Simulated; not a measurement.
Geometry optimisation, RKS B3LYP-D4/STO-3G.

Input:

```yaml
crystal:
  periodic: [false, false, false]
  atoms:
    - { symbol: C, position_ang: [0.548, -0.6741, -1.1609] }
    - { symbol: C, position_ang: [0.5856, -0.7632, 0.1534] }
    - { symbol: O, position_ang: [-0.0587, 0.0025, 1.1466] }
    - { symbol: C, position_ang: [-0.7861, 1.0659, 0.9192] }
    - { symbol: O, position_ang: [-1.221, 1.5197, -0.1602] }
    - { symbol: H, position_ang: [-1.30933, 1.5758, -1.14465] }
    - { symbol: H, position_ang: [1.0699, -1.3028, -1.8212] }
    - { symbol: H, position_ang: [1.2316, -1.5103, 0.6203] }
    - { symbol: H, position_ang: [-1.1797, 1.4664, 1.9416] }
basis:
  gaussian: { orbitals: STO-3G }
hamiltonian:
  xc: b3lyp
  dispersion: d4
relax:
  f_tol: 0.02
  max_steps: 50
output:
  orbitals: {}
```

Run as:

```bash
$ dft run input.yaml --threads 1 --pin off --max-ram 2048MiB --backend cpu --events-out ev --progress --plain --runs-dir out
```

Problem. Where does it end, and by what steps?

Solution. The forces met the threshold. Limits of this set-up: minimal basis. After 17 steps the energy has fallen by 6.929 eV; H6 moved furthest, 1.53 Å. Parted: O5–H6. Joined: C1–H6.

```csv
step,energy less start (eV),largest force component (eV/Å),accepted
0,0.0000,4.469,yes
1,-1.2936,3.423,yes
2,-2.4206,2.501,yes
3,-3.2836,1.979,yes
4,-4.0247,2.118,yes
5,-4.8409,2.438,yes
6,-5.7464,2.304,yes
7,-6.4515,1.978,yes
8,-6.7495,1.459,yes
9,-6.7973,1.498,yes
10,-6.8827,0.851,yes
11,-6.9072,0.399,yes
12,-6.8957,0.588,no
13,-6.9241,0.109,yes
14,-6.9272,0.133,yes
15,-6.9284,0.052,yes
16,-6.9270,0.211,no
17,-6.9288,0.007,yes
```

```xyz
9
Properties=species:S:1:pos:R:3
C 0.293 -0.373 -1.152
C 0.498 -0.610 0.153
O -0.038 0.060 1.296
C -0.932 1.156 1.054
O -1.308 1.610 -0.043
H -0.364 0.429 -1.498
H 0.798 -0.999 -1.895
H 1.161 -1.420 0.506
H -1.228 1.528 2.073
```

Time of the run: 26 s on 1 thread of Arm Neoverse V2 (shared host), peak memory 0.098 GiB.
